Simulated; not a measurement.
Black phosphorus, treated with PBEsol-D3(BJ) (PAW).

Numerical settings: plane-wave cutoff 520 eV, 10×10×8 k mesh (along the axes of the cell as run), Fermi–Dirac smearing 0.01 eV, scalar-relativistic PAW data made under PBE.

Response to compression and expansion:

Shape and atoms are relaxed at each volume.

```csv
V (Å³/atom),P (GPa),c (Å),a (Å)
15.213,2.05,3.736,3.353
15.529,0.96,3.788,3.348
15.846,-0.01,3.836,3.347
16.163,-0.70,3.892,3.340
16.480,-1.40,3.942,3.338
```

Note: the gap of the solid is closed in this run; this level leaves the solid without a gap, although one is measured; the bulk modulus comes from volumes at which shape and atoms were relaxed.
